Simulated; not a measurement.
Reactions of `C#CO`.

Gas-phase electronic energies from the program, PBE0-D4/def2-TZVP geometries. CBS: MP2 limit from def2 TZ/QZ plus the TZ coupled-cluster correction, frozen cores. Small cases extrapolate CCSD(T) itself. Open shells (•) are unrestricted, without spin–orbit coupling. Spin–orbit coupling would lower the free atoms: a little for C, Cl, O. One conformer a species, not always the lowest.

(1) Order these by ΔE at CCSD(T)/CBS, lowest first. (An estimate is asked.)
A. `C#CO` + Cl• → `C#C[O]`• + HCl
B. `C#CO` → 2 C• + 2 H• + O•
C. `C#CO` + `COC` → `C#CCOC` + H₂O
D. `C#CO` → H• + `C#C[O]`•
E. `C#CO` + `CNCN` → `C#CN(C)CN` + H₂O
F. `C#CO` + `[OH]`• → `C#C[O]`• + H₂O

Largest T1 diagnostic: 0.023, for `C#C[O]`•.

Extrapolated directly: `C#CO` + `[OH]`• → `C#C[O]`• + H₂O; `C#CO` → 2 C• + 2 H• + O•; `C#CO` + Cl• → `C#C[O]`• + HCl; `C#CO` → H• + `C#C[O]`•.

Results:

(1) F (-46.1 kcal/mol), A (-27.5 kcal/mol), C (-18.9 kcal/mol), E (-16.2 kcal/mol), D (+80.0 kcal/mol), B (+497.6 kcal/mol).

Wall times of runs on species here: PBE0-D4/def2-TZVP vibrational analysis (8 runs), 0.8 s to 2.9 min each. They ran on 2 to 4 threads of various AMD EPYC and Arm Neoverse processors (where recorded). Some shared hosts; development build.
